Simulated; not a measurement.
Job for the program: R-PBE0/def2-TZVPPD on H4S2 (a complex). Files ending in .json are basis or fitting sets from the Basis Set Exchange.

Input:
```yaml
crystal:
  periodic: [false, false, false]
  atoms:
    - {symbol: S, position_ang: [-0.53155275, -0.17018157, -0.04665556]}
    - {symbol: H, position_ang: [0.13573610, 0.98160321, -0.22418310]}
    - {symbol: H, position_ang: [0.51172388, -0.91038140, -0.45542563]}
    - {symbol: S, position_ang: [1.08795639, -0.44540950, 3.65563789]}
    - {symbol: H, position_ang: [0.43414426, -0.35368853, 2.48101212]}
    - {symbol: H, position_ang: [0.00741564, -0.92323511, 4.29278948]}
basis:
  gaussian:
    orbitals: def2-TZVPPD.json
hamiltonian:
  xc: {name: PBE0}
scf: {lower_state_search: off}
```

The head of its log:

```
WARN dft: RAYON_NUM_THREADS=1 ignored (pool sized by the plan → 1); use --threads N
Functional definition: PBE0
these checks for a lower state are left out or cut short: stability, starts, cluster_reference, orbital_swaps, neighbouring_geometries, increment
integrals: 0.08 GiB planned
948 factors; their error is unknown
mean field: 0.64 GiB planned
mean field evaluation 1: about -21728.2585 eV, gradient 1.7e1 eV
mean field evaluation 2: about -21728.5683 eV, gradient 1.5e1 eV
```

What total energy does the run end on?

-798.5294 hartree.
